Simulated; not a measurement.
The gradient vanishes at this geometry of S4 (point group D4h).

```xyz
4

S      0.0000     1.4980     0.0000
S      1.4980     0.0000     0.0000
S      0.0000    -1.4980     0.0000
S     -1.4980     0.0000     0.0000
```
Charge 0, spin multiplicity 1.

### Question
Minimum or saddle, according to frozen-core MP2/def2-TZVP, restricted as run?

### Answer
First-order saddle, 172i cm⁻¹. Harmonic wavenumbers (cm⁻¹): 172i, 254, 490, 490, 508, 547. The lowest imaginary mode moves mainly S1, S2, S3, S4. Stepping along it and relaxing lowers the energy by 34.93 kJ/mol: the network is kept, and the end is three-dimensional, 4 bonds (4 S with 2 neighbours), SMILES S1SSS1 (that point against this one: another conformation, S–S–S–S torsions 34° against 0°), and the point group is then D2d (minimum). Another start of this set ends 4.81 kJ/mol lower than the final point (planar, 3 bonds (3 S with 1 neighbour, 1 S with 3 neighbours); D3h). The multiplicity was held at 1; other spin states were not compared, and one may lie lower.
